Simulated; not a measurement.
What a trial cell of SnI relaxes into

These are results of DFT PBE, scalar-relativistic, plane waves, PAW, not measurements. Cutoff 420 eV, Γ-centred k mesh, Gaussian smearing, no spin polarisation in the final step.

SnI was placed on the nickel arsenide structure type (P6_3/mmc, No. 194), with Sn in place of Ni, I in place of As, at a guessed volume.

```
Sn I
1.0
     4.66746    0.00000    0.00000
    -2.33373    4.04214    0.00000
     0.00000    0.00000    6.66780
Sn I
2 2
Direct
  0.00000 0.00000 0.00000
  0.00000 0.00000 0.50000
  0.33333 0.66667 0.25000
  0.66667 0.33333 0.75000
```

Cell and atoms relax at zero pressure; the relaxation can't lower the symmetry of the start. After a coarse first stage the cell is made exact in the group found at 0.06 Å.

Energies over the elements count from the elements' standard structures at the same level, with no empirical corrections.

What does it relax into?

It keeps P6_3/mmc (No. 194). The result has the nickel arsenide (Sn on Ni sites) structure. Conventional cell: a = 5.368 Å, c = 6.324 Å. Around Sn lie 2 Sn at 3.16 Å and 6 I at 3.48 Å; I has 6 Sn at 3.48 Å.

```xyz
4
Lattice="5.3682 0.0000 0.0000 -2.6841 4.6490 0.0000 0.0000 0.0000 6.3235" Properties=species:S:1:pos:R:3 pbc="T T T"
Sn    0.0000    0.0000    0.0000
Sn    0.0000    0.0000    3.1618
I     0.0000    3.0993    1.5809
I     2.6841    1.5497    4.7427
```

What are its volume, energy, density and gap?

The volume per atom is 39.45 Å³. The density is 5.17 g/cm³. The energy over the elements is -0.06 eV/atom and the gap on the 12×12×8 mesh is 0 eV (a metal).

The final run used a 12×12×8 mesh on its 4-atom cell and 0.10 eV smearing. For metals, differences of a few meV/atom aren't resolved. Spin–orbit coupling is left out. Symmetry constrained the relaxation, so the result can be a saddle point.

Cost: 3 runs of about 3.9 core-minutes in all, on Arm Neoverse V1 (shared hosts).